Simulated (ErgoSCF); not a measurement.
# AlH2F (SMILES [H][Al]([H])[F]): UCAM-B3LYP/STO-2G

What is the energy change on altering one bond length of AlH2F at UCAM-B3LYP/STO-2G? 

The calculation is run with ErgoSCF 3.8.

6 further runs of the same task are left out: 2 that didn't finish, 4 set aside as unsound or not needed.

### Step 1. The system as given

AlH2F has 4 atoms, charge 0, and is taken as a singlet. SMILES: `[H][Al]([H])[F]`. The shape comes from GFN2-xTB, which is rough for such elements, and wasn't checked as a minimum.

Bond lengths: Al1–F4 1.642 Å, Al1–H2 1.528 Å, Al1–H3 1.528 Å. Angles: H2–Al1–F4 119.2°, H3–Al1–F4 119.2°, H2–Al1–H3 121.7°.

### Step 2. A single-point energy at UCAM-B3LYP/STO-2G

Input file ergo.in:

```
set_nthreads("env")
tmpdir = "."
scf.starting_guess_disturbance = 0.05
scf.force_unrestricted = 1
basis = "STO-2G"
scf.output_mulliken_pop = 1
XC.type = "GC2"
scf.max_number_of_iterations = 80
molecule_inline
Al 0.03703863 0.06175625 0.00177634
H  2.92323624 -0.03376941 0.02660734
H  -1.39648871 2.56779765 -0.03669848
F  -1.56378616 -2.59578450 0.00831479
EOF
run "Camb3lyp"
```

Run with:

```
$ ergo ergo.in
```

Standard output:

```text
[...]
INSC SCF_general constructor, number of basis functions: 16
[...]
INSC Energy   1 =       -289.46191276370
[...]
INDE PURIFICATION CONVERGED after 29 iterations
[...]
INDE PURIFICATION CONVERGED after 29 iterations
[...]
INDE PURIFICATION CONVERGED after 24 iterations
[...]
INDE E(LUMO) - E(HOMO) <=          0.39893480975 =         10.85556924693 eV
[...]
INSC Energy  17 =       -329.23678045012  ( diff     -0.000000000001990 )
[...]
RESC CONVERGED after  17 iterations.
RESC FINAL ENERGY:       -329.23678045012
RESC FINAL <S2> =          0.00000000000
[...]
INSC SCF: dipole_moment_x [atomic units] =      -0.19897931
INSC SCF: dipole_moment_y [atomic units] =      -0.33025383
INSC SCF: dipole_moment_z [atomic units] =       0.00259932
[...]
```

Wall time 5.1 s (1 thread of Intel Xeon at 2.50GHz (Skylake/Cascade Lake), shared host); peak memory 0.27 GiB.

### Step 3. The distorted shape

Input file input.ego:

```
# AlFH2
set_nthreads("env")
scf.max_number_of_iterations = 80
scf.output_mulliken_pop = 1
scf.force_unrestricted = 1
XC.type = "GC2"
scf.starting_guess_disturbance = 0.05
tmpdir = "."
basis = "STO-2G"
charge = 0
molecule_inline
Al 0.18133434 0.05698091 0.00301789
H  2.92323624 -0.03376941 0.02660734
H  -1.25219300 2.56302231 -0.03545693
F  -1.41949046 -2.60055983 0.00955635
EOF
run "Camb3lyp"
```

Run with:

```
$ ergo input.ego
```

Standard output:

```text
[...]
INSC SCF_general constructor, number of basis functions: 16
[...]
INSC Energy   1 =       -289.52316951772
[...]
INDE PURIFICATION CONVERGED after 29 iterations
[...]
INDE PURIFICATION CONVERGED after 29 iterations
[...]
INDE PURIFICATION CONVERGED after 24 iterations
[...]
INDE E(LUMO) - E(HOMO) <=          0.44313372938 =         12.05828312647 eV
[...]
INSC Energy  17 =       -329.23103365879  ( diff     -0.000000000004093 )
[...]
RESC CONVERGED after  17 iterations.
RESC FINAL ENERGY:       -329.23103365879
RESC FINAL <S2> =          0.00000000000
[...]
INSC SCF: dipole_moment_x [atomic units] =      -0.19276180
INSC SCF: dipole_moment_y [atomic units] =      -0.33295494
INSC SCF: dipole_moment_z [atomic units] =       0.00270413
[...]
```

Wall time 5.4 s (1 thread of Intel Xeon at 2.50GHz (Skylake/Cascade Lake), shared host); peak memory 0.26 GiB.

### Step 4. What came out

Level: UCAM-B3LYP/STO-2G.

| quantity | value |
| --- | --- |
| first shape: total energy | -329.23678 Eh |
| first shape: dipole moment | 0.98 D |
| distorted shape: total energy | -329.23103 Eh |
| distorted shape: dipole moment | 0.98 D |
| energy change with the Al1–H2 bond shortened from 1.528 to 1.452 Å | 0.156 eV |

**Reading.** With the Al1–H2 bond shortened from 1.528 to 1.452 Å the energy rises by 0.16 eV (3.6 kcal/mol). The first shape isn't relaxed at this level, so the change isn't measured from a minimum. The minimal basis adds a large error of its own. Mulliken charges (first shape) run from -0.06 on H3 to +0.18 on Al1. Mulliken charges (distorted shape) run from -0.08 on H2 to +0.19 on Al1.
